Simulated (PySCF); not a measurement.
Compound: C₅H₁₀S.
Cartesian coordinates in Å at the PBE0-D3(BJ)/def2-SVP level; atoms count from 1:
```xyz
16
C5H10S angstrom
C      2.345   -0.498   -0.190
C      1.482    0.110    0.899
S      0.357    1.417    0.329
C     -0.769    0.472   -0.679
C     -1.741   -0.473   -0.030
C     -2.227    0.824   -0.596
H      2.951    0.274   -0.689
H      3.025   -1.257    0.228
H      1.730   -0.992   -0.958
H      2.103    0.601    1.665
H      0.887   -0.661    1.415
H     -0.392    0.194   -1.669
H     -1.979   -1.399   -0.561
H     -1.699   -0.567    1.059
H     -2.511    1.610    0.108
H     -2.804    0.812   -1.525
```

Level: CAM-B3LYP/def2-SVPD in PySCF, non-relativistic, on one gas-phase PBE0-D3(BJ)/def2-SVP geometry that isn't relaxed in the solvent. The solvent is an IEF-PCM continuum (Bondi radii, 1.10 Å for H, scaled by 1.2), and excitations are vertical TDDFT with non-equilibrium linear response and a frozen core. The model holds no explicit solvent molecules, cavitation or dispersion.

| run | E − E(gas) (kJ/mol) | HOMO (eV) | HOMO–LUMO gap (eV) | dipole (D) | lowest singlet (eV) | static polarisability (au) |
| --- | --- | --- | --- | --- | --- | --- |
| gas | 0.00 | -7.67 | 8.97 | 1.71 | 5.63 | 80.4 |
| P | -11.94 | -7.78 | 9.19 | 2.34 | 5.68 | 105.5 |
| Q | -13.86 | -7.81 | 9.22 | 2.46 | 5.70 | 110.4 |

Question: The runs were made in dichloromethane and methanol. Which run belongs to which solvent?

Answer: P = dichloromethane, Q = methanol. The dielectric constants are 8.93 (dichloromethane), 32.61 (methanol), and the energy falls further as ε rises. The optical constants n² used for the excitations are 2.03, 1.77 in the same order. In this model the ground state sees the solvent through ε alone.

Question: How constant is the ratio of the lowering to (ε − 1)/(2ε + 1)?

Answer: 
```
        solvent  (ε − 1)/(2ε + 1)  E − E(gas) (kJ/mol)  ratio (kJ/mol)  polarisation term (kJ/mol)
dichloromethane             0.420               -11.94           -28.4                      -13.85
       methanol             0.477               -13.86           -29.0                      -16.51
```

The ratio changes by +2.3 % in size from dichloromethane to methanol. The polarisation term is half the interaction of the solute with the induced surface charges.

Time and hardware: 3 timed runs behind this (TDDFT CAM-B3LYP/def2-SVPD; inputs of 16 atoms) took 76 to 94 s of wall time each, on one thread (processor not recorded).
